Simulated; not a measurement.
System: cyclobutene, C4H6, net charge 0, singlet state. 
Structure (B3LYP-D3(BJ)/def2-TZVP minimum search):
```
C
H 1 1.0921
H 1 1.0921 2 108.70
C 1 1.5154 2 115.86 3 -132.52
C 4 1.3350 1 94.44 2 -115.44
H 5 1.0824 4 133.44 1 -180.00
H 4 1.0824 5 133.44 6 0.00
C 5 1.5154 6 132.12 4 -180.00
H 8 1.0921 5 115.86 6 -64.56
H 8 1.0921 9 108.70 5 -132.52
```

Computed values are from the program. Valence correlation only, unless marked. Open shells are spin-unrestricted. No spin-orbit coupling. Non-relativistic. CBS(X,Y): correlation extrapolated as X^-3; Hartree-Fock from the larger set. The bracket is a focal-point correction in the basis named.

Q: What is the dipole moment at CCSD(T)/aug-cc-pVDZ?

A: 0.12 D.

Q: What is the T1 diagnostic at CCSD/cc-pVTZ?

A: 0.010.

Q: What is the total energy at RI-MP2/CBS(cc-pVTZ,cc-pVQZ)+[CCSD(T)-MP2]/cc-pVTZ?

A: -155.7574 Eh.

Q: What is the atomisation energy De at RI-MP2/CBS(cc-pVTZ,cc-pVQZ)+[CCSD(T)-MP2]/cc-pVTZ?

A: 999.2 kcal/mol.
